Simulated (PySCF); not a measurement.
# Broadened absorption spectrum of C4H2N2

C4H2N2.
Structure used (GFN2-xTB), in Å, numbered top down from 1:
```
atom  x, y, z in Å
N1     3.7938    0.0664    0.5728
C2     2.6615    0.0476    0.3775
C3     1.3218    0.0277    0.1394
C4     0.1285    0.0109   -0.0724
C5    -1.2507   -0.0002   -0.3719
N6    -2.1079   -0.1311    0.5412
H7    -1.4602    0.1152   -1.4471
H8    -3.0777   -0.1269    0.2359
```

Level of theory: TDDFT B3LYP/def2-SVPD, vertical, gas phase, core orbitals frozen in the response in PySCF 2.14.0, density-fitted response routines.

Each state is given a Gaussian of 0.5 eV full width at half maximum, with ε(max) = 2.175×10⁸ f / Δν̃ (Δν̃ the width in cm⁻¹). The width is an assumption, not a result. The curve ends short of the highest state used, and states not computed would add to its high-energy end.

(λ (nm), ε (L mol⁻¹ cm⁻¹)): (194.6, 905), (198.8, 131), (203.0, 36), (207.2, 66), (211.4, 127), (215.6, 180), (219.8, 194), (224.0, 178), (228.2, 198), (232.4, 377), (236.6, 883), (240.9, 1872), (245.1, 3242), (249.3, 4695), (253.5, 5766), (257.7, 6098), (261.9, 5629), (266.1, 4594), (270.3, 3354), (274.5, 2217), (278.7, 1341), (282.9, 755), (287.2, 400), (291.4, 215), (295.6, 125), (299.8, 85), (304.0, 68), (308.2, 59), (312.4, 52), (316.6, 44), (320.8, 36), (325.0, 28), (329.2, 21), (333.5, 15), (337.7, 11), (341.9, 7), (346.1, 5), (350.3, 3), (354.5, 2), (358.7, 1), (362.9, 1), (367.1, 0), (371.3, 0), (375.5, 0)

(1) Locate the maxima and give the states behind the curve.

(2) Coming from long wavelengths, where does ε first pass 100 L mol⁻¹ cm⁻¹?

(3) On this curve, what absorbance would a 10⁻⁵ mol/L sample give at 248 nm over a 1 cm path?

Results:

(1) 257 nm (4.82 eV), ε about 6100, made up of S3 (100%); 219 nm (5.66 eV), ε about 190, made up of S5 (99%) (ε in L mol⁻¹ cm⁻¹; maxima over ε = 5, shares over 10%). At its high-energy end, 6.37 eV, the curve is still rising (ε about 890, from S8). The states used: S1 4.05 eV (f 0.0010); S2 4.33 eV (f 0.0001); S3 4.82 eV (f 0.113); S4 5.17 eV (f 0.0001); S5 5.67 eV (f 0.0036); S6 6.82 eV (f 0.0059); S7 6.95 eV (f 0.0000); S8 6.97 eV (f 0.891).

(2) At about 298 nm (4.16 eV), 0.11 eV above S1.

(3) 248 nm is 4.999 eV, where ε is about 4300 L mol⁻¹ cm⁻¹, so A = ε c l ≈ 0.043 (Beer–Lambert, with the gas-phase spectrum and the assumed width).

The TDDFT B3LYP/def2-SVPD run behind this (8 atoms in its input) took 8.7 s of wall time on one thread of Arm Neoverse V1, with a peak memory of 0.52 GiB. The host was shared with other jobs.
